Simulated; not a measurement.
System: NO, net charge -1, triplet state. 
Geometry from a B3LYP-D3(BJ)/def2-TZVP optimisation:
```xyz
2

N      0.0000     0.0000    -0.6755
O      0.0000     0.0000     0.5911
```
Charge -1, spin multiplicity 3.

Give the harmonic wavenumbers at B3LYP-D3(BJ)/def2-TZVP (finite differences of forces, unscaled).

1436 cm⁻¹. Zero-point energy 2.1 kcal/mol.

From these and the geometry, give the ideal-gas thermochemistry at 298.15 K and 1 atm (rigid rotor, harmonic oscillator).

Point group C∞v, rotational symmetry number 1. Rotational constants 42.18, 42.18 GHz. S(trans) 36.13, S(rot) 11.91, S(vib) 0.02, S(elec, spin only) 2.18, S 50.2 cal/(mol K). H(298) - H(0) 2.08 kcal/mol; G - E(el) -10.8 kcal/mol.
